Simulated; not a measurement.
A calculation on C (R-3m, No. 166; start mp-2516584; another form than the element's usual one) returned lattice constant a 2.460 Å, lattice parameter c 20.562 Å, equilibrium volume per atom 8.98 Å³/atom.

Question: Which level of theory produced these numbers?
(A) PBE-D4
(B) PBEsol
(C) LDA
(D) PBE-D3(BJ)

Answer: A, PBE-D4

The others give: PBEsol 2.459 Å, 22.945 Å, 10.01 Å³/atom; LDA 2.445 Å, 20.701 Å, 8.93 Å³/atom; PBE-D3(BJ) 2.465 Å, 20.791 Å, 9.12 Å³/atom.

Unless a cell is named, each level is at its own relaxed cell (LDA 8.93, PBE-D3(BJ) 9.12, PBE-D4 8.98, PBEsol 10.01 Å³/atom).

Caveats: the relaxation could not lower the start's symmetry, so the cell can be a saddle point above a distorted one (PBEsol, LDA, PBE-D3(BJ), PBE-D4). The program's density-functional and Hartree–Fock values are scalar-relativistic unless marked +SOC, with PAW data made under PBE.

A start named mp-… is a Materials Project structure, which can be a computed phase never made.
